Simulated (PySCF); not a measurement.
# C4H6F2: the cost of one run

Programs: PySCF 2.14.0, with density-fitted response routines of our own. Each step states its level of theory. These are calculated values for one molecule in the gas phase, unless marked as measured. Atoms count from 0, in the outputs and in this text.

### 1 The molecule as given

12 atoms, charge 0, multiplicity 1; geometry from: GFN2-xTB. The atoms were then displaced at random by about 0.01 Å, so the start is not that level's minimum.

Bonds of the start (Å): F0–C1 1.38, C1–C2 1.52, C2–C3 1.53, C3–C4 1.57, C4–F5 1.38, C4–C1 1.54, C1–H6 1.08, C2–H7 1.11, C2–H8 1.07, C3–H9 1.08, C3–H10 1.07, C4–H11 1.08.

### 2 Optimising the geometry at PBE0-D3(BJ)/def2-SVP

Job settings and geometry (Å):

```
{"job": {"xc": "PBE0", "basis": "def2-SVP", "d3": "d3bj", "grid": 1, "shake": 0.01, "kind": "geom"}, "charge": 0, "multiplicity": 1}
F     -0.810410    -1.837410     0.909560
C     -0.559840    -0.912250    -0.080410
C      0.908580    -0.551740    -0.250570
C      0.601680     0.945750    -0.144420
C     -0.870980     0.562380     0.247010
F     -1.127170     0.791780     1.579600
H     -1.044590    -1.263250    -0.984850
H      1.530080    -0.899820     0.596910
H      1.388990    -0.869110    -1.150500
H      1.095170     1.498980     0.636820
H      0.612280     1.476410    -1.075850
H     -1.684080     1.029990    -0.292340
```

Run with:

```
> OMP_NUM_THREADS=1 python probes_run.py task.json out
```

The driver reads the jobs from task.json and runs them one after another.

**Question.** How long does this first job take on 1 thread of Arm Neoverse V1, shared host, and how much memory does it need?

About 47 s, with a peak of 0.48 GiB.
